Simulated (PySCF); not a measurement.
**One shape, several levels: doublet [C2H4Cl2]+**

Wanted: a comparison of 6 runs (U-r2SCAN/cc-pVDZ, U-revPBE/cc-pVDZ, UBLYP/cc-pVDZ, UM06-L/cc-pVDZ, UPBE/cc-pVDZ, UPBE0/cc-pVDZ) of doublet [C2H4Cl2]+. 

The calculation is run with PySCF 2.14.0.

3 further runs of the same task are left out: 1 that didn't finish, 2 set aside as unsound or not needed.

## 1. The molecule

[C2H4Cl2]+: 8 atoms, total charge +1, spin state doublet. As SMILES of the parent species, `CC(Cl)Cl`. The coordinates come from a PBE0-D4/def2-TZVP relaxation. That shape belongs to the parent species and isn't relaxed for this state.

Bond lengths: C1–C2 1.504 Å, C2–Cl3 1.777 Å, C2–Cl4 1.777 Å, C1–H5 1.090 Å, C1–H6 1.091 Å, C1–H7 1.091 Å, C2–H8 1.087 Å. Some angles: C1–C2–Cl3 110.8°, C1–C2–Cl4 110.8°, Cl3–C2–Cl4 110.4°, C1–C2–H8 112.5°, Cl3–C2–H8 106.0°, Cl4–C2–H8 106.0°, C2–C1–H5 110.4°, C2–C1–H6 109.6°, C2–C1–H7 109.6°, H5–C1–H6 109.0°.

## 2. The energy at U-r2SCAN/cc-pVDZ (run 1)

Input file geometry.xyz:

```xyz
8

C      0.213020     0.798120    -0.002120
C     -0.185930    -0.645420     0.131760
Cl     1.107800    -1.715690    -0.450970
Cl    -1.697540    -0.967710    -0.745710
H      0.389570     1.047800    -1.048450
H     -0.583060     1.435840     0.385990
H      1.127130     0.979860     0.565730
H     -0.370980    -0.932790     1.163760
```

Input file input.py:

```python
from pyscf import gto, dft

molecule = gto.M(
    atom='geometry.xyz',
    spin=1,
    basis='cc-pvdz',
    charge=1,
    verbose=4,
    max_memory=1860,
)

myscf = dft.UKS(molecule, xc='r2scan')
myscf.conv_tol = 1e-10
myscf.grids.level = 5
myscf.kernel()
if not myscf.converged:
    myscf = myscf.newton().run(myscf.mo_coeff, myscf.mo_occ)

etot = myscf.e_tot
print(f'total energy: {etot:.8f} hartree')
```

The run is started by

```sh
$ OMP_NUM_THREADS=1 python input.py
```

The program printed:

```text
PySCF version 2.14.0

[... 60 lines left out ...]
WARN: HOMO -0.325241630275673 >= LUMO -0.325241630275674
[... 54 lines left out ...]
converged SCF energy = -998.53194768222  <S^2> = 0.75164596  2S+1 = 2.0016453
total energy: -998.53194768 hartree
```

Wall time 74 s (1 thread of Arm Neoverse V2, shared host); peak memory 0.49 GiB.

## 3. A single-point energy at U-revPBE/cc-pVDZ (run 2)

Input file job.py:

```python
from pyscf import gto, dft

molecule = gto.M(
    atom='''
C        0.213020       0.798120      -0.002120
C       -0.185930      -0.645420       0.131760
Cl       1.107800      -1.715690      -0.450970
Cl      -1.697540      -0.967710      -0.745710
H        0.389570       1.047800      -1.048450
H       -0.583060       1.435840       0.385990
H        1.127130       0.979860       0.565730
H       -0.370980      -0.932790       1.163760
''',
    verbose=3,
    spin=1,
    basis='cc-pvdz',
    max_memory=1860,
    charge=1,
)

mf = dft.UKS(molecule, xc='revpbe')
mf.conv_tol = 1e-10
mf.grids.level = 5
mf.kernel()
if not mf.converged:
    mf = mf.newton().run(mf.mo_coeff, mf.mo_occ)

e_tot = mf.e_tot
print(f'total energy: {e_tot:.8f} hartree')
```

The run is started by

```sh
$ OMP_NUM_THREADS=1 python job.py
```

The program printed:

```text
converged SCF energy = -998.458691339694  <S^2> = 0.75088716  2S+1 = 2.000887
total energy: -998.45869134 hartree
```

Run time: 35 s. Hardware: 1 thread of Arm Neoverse V2, shared host; peak memory 0.45 GiB.

Runs 3 to 4 aren't shown in full; the table further down has their settings and results.

## 4. The energy at UPBE/cc-pVDZ (run 5)

Input file input.py:

```python
from pyscf import gto, dft

mol = gto.M(
    atom=[
    ('C', (0.213020, 0.798120, -0.002120)),
    ('C', (-0.185930, -0.645420, 0.131760)),
    ('Cl', (1.107800, -1.715690, -0.450970)),
    ('Cl', (-1.697540, -0.967710, -0.745710)),
    ('H', (0.389570, 1.047800, -1.048450)),
    ('H', (-0.583060, 1.435840, 0.385990)),
    ('H', (1.127130, 0.979860, 0.565730)),
    ('H', (-0.370980, -0.932790, 1.163760)),
],
    verbose=3,
    basis='cc-pvdz',
    max_memory=1860,
    charge=1,
    spin=1,
)

mf = dft.UKS(mol)
mf.xc = 'pbe'
mf.conv_tol = 1e-10
mf.grids.level = 5
mf.kernel()
if not mf.converged:
    mf = mf.newton().run(mf.mo_coeff, mf.mo_occ)

e_tot = mf.e_tot
print('E(%s) = %.9f' % ('PBE', e_tot))
```

The run is started by

```sh
$ OMP_NUM_THREADS=1 python input.py
```

The program printed:

```text
WARN: HOMO -0.314839184566444 >= LUMO -0.314839184566445

converged SCF energy = -998.162828262337  <S^2> = 0.75084195  2S+1 = 2.0008418
E(PBE) = -998.162828262
```

It took 35 s on 1 thread of Arm Neoverse V2, shared host; peak memory 0.45 GiB.

## 5. The energy at UPBE0/cc-pVDZ (run 6)

Input file run.py:

```python
from pyscf import gto, dft

system = gto.M(
    atom=[
    ('C', (0.213020, 0.798120, -0.002120)),
    ('C', (-0.185930, -0.645420, 0.131760)),
    ('Cl', (1.107800, -1.715690, -0.450970)),
    ('Cl', (-1.697540, -0.967710, -0.745710)),
    ('H', (0.389570, 1.047800, -1.048450)),
    ('H', (-0.583060, 1.435840, 0.385990)),
    ('H', (1.127130, 0.979860, 0.565730)),
    ('H', (-0.370980, -0.932790, 1.163760)),
],
    charge=1,
    max_memory=1860,
    verbose=3,
    basis='cc-pvdz',
    spin=1,
)

myscf = dft.UKS(system)
myscf.xc = 'pbe0'
myscf.conv_tol = 1e-10
myscf.grids.level = 5
myscf.kernel()
if not myscf.converged:
    myscf = myscf.newton().run(myscf.mo_coeff, myscf.mo_occ)

energy = myscf.e_tot
print(f'total energy: {energy:.8f} hartree')
```

The run is started by

```sh
$ OMP_NUM_THREADS=1 python run.py
```

The program printed:

```text
WARN: HOMO -0.337740486561693 >= LUMO -0.337740486561692

converged SCF energy = -998.236810424993  <S^2> = 0.75218882  2S+1 = 2.0021876
total energy: -998.23681042 hartree
```

It took 41 s on 1 thread of Arm Neoverse V2, shared host; peak memory 0.45 GiB.

## 6. Overview of the runs

```tsv
run	level	energy (Eh)	HOMO energy (eV)	LUMO energy (eV)	⟨S²⟩	wall time
1	U-r2SCAN/cc-pVDZ	-998.531948	-14.09	-13.83	0.752	74 s
2	U-revPBE/cc-pVDZ	-998.458691	-13.69	-13.60	0.751	35 s
3	UBLYP/cc-pVDZ	-998.592950	-13.54	-13.48	0.751	55 s
4	UM06-L/cc-pVDZ	-998.620739	-14.10	-13.95	0.751	79 s
5	UPBE/cc-pVDZ	-998.162828	-13.72	-13.64	0.751	35 s
6	UPBE0/cc-pVDZ	-998.236810	-14.98	-13.18	0.752	41 s
```

## 7. Outcome

```
                                 quantity          value
                      run 6: total energy  -998.23681 Eh
run 6: HOMO energy (highest over α and β)      -14.98 eV
 run 6: LUMO energy (lowest over α and β)      -13.18 eV
                              run 6: ⟨S²⟩          0.752
```

In words: Totals of different functionals can't be ranked against each other. All runs together took 5.3 min, the longest 79 s.
